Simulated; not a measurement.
The gradient vanishes at this geometry of formaldehyde.

```xyz
4

C     -0.0048     0.0009     0.0001
O      1.1700    -0.2194    -0.0087
H     -0.7559    -0.8146    -0.0082
H     -0.4094     1.0330     0.0170
```
Charge 0, spin multiplicity 1.

A frequency calculation with PBE0/def2-TZVP, unrestricted as run follows. What does it show?

Minimum. Modes (cm⁻¹): 1207, 1267, 1532, 1853, 2901, 2961. No other multiplicity that converged ends lower. At this point <S²> = 0.00.
